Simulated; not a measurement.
Stretching the C1–N2 bond in CH5N (SMILES CN) (multiplicity 1 held, fragments rigid). Energies count from the point at 1.462 Å.
Geometry at that point (charge 0, multiplicity 1):
```xyz
7

C     -0.7001     0.0675     0.0714
N      0.7368    -0.0489    -0.1749
H     -1.2330    -0.6314    -0.5754
H     -1.0303     1.0721    -0.1979
H     -1.0141    -0.1246     1.1067
H      1.0662    -0.9784     0.0564
H      1.2540     0.5997     0.4061
```

Restricted levels (R-, RO-) in cc, def2 and unpolarised 6-31G sets keep to the state of the molecule at rest. U- levels take the lowest unrestricted solution at each point, which mixes spins at long bonds. Active spaces are followed from a long bond inwards. Levels need not reach the same state.

Correlated levels freeze the cores.

The values were computed with an electronic-structure code. Values without a source in brackets are computed.

Energies in kcal/mol.

| R (Å) | R-PBE/cc-pVTZ | U-SCS-MP2/cc-pVTZ | R-CCSD(T)/cc-pVTZ | U-CCSD(T)/cc-pVTZ | FIC-MRCISD+Q on CASSCF(2,2)/cc-pVTZ |
|---|---|---|---|---|---|
| 1.170 | 56.8 | 58.7 | 58.9 | 58.9 | 58.8 |
| 1.316 | 10.8 | 10.9 | 11.0 | 11.0 | 11.0 |
| 1.462 | 0.0 | 0.0 | 0.0 | 0.0 | 0.0 |
| 1.609 | 5.6 | 6.4 | 6.2 | 6.2 | 6.2 |
| 1.755 | 18.2 | 20.2 | 19.6 | 19.6 | 19.7 |
| 1.974 | 40.7 | 53.0 | 43.1 | 43.6 | 43.1 |
| 2.194 | 61.9 | 86.3 | 64.1 | 66.9 | 63.8 |
| 2.559 | 89.1 | 99.5 | 86.5 | 91.7 | 85.3 |
| 2.925 | 106.8 | 101.4 | 93.4 | 97.1 | 93.4 |
| 3.364 | 119.4 | 101.7 | 91.3 | 98.1 | 96.1 |
| 3.949 | 127.9 | 101.8 | 86.0 | 98.3 | 96.8 |
| 4.680 | 132.5 | 101.8 | 81.6 | 98.4 | 97.0 |

Doubts at one or more of the structures used: a restricted determinant that unrestricted orbitals would lower (R-PBE/cc-pVTZ, R-CCSD(T)/cc-pVTZ); a spin-contaminated determinant (U-SCS-MP2/cc-pVTZ, U-CCSD(T)/cc-pVTZ); other coupled-cluster roots lie near (R-CCSD(T)/cc-pVTZ); T1 above 0.05 (U-CCSD(T)/cc-pVTZ); the program's own flag: other amplitudes (U-CCSD(T)/cc-pVTZ).
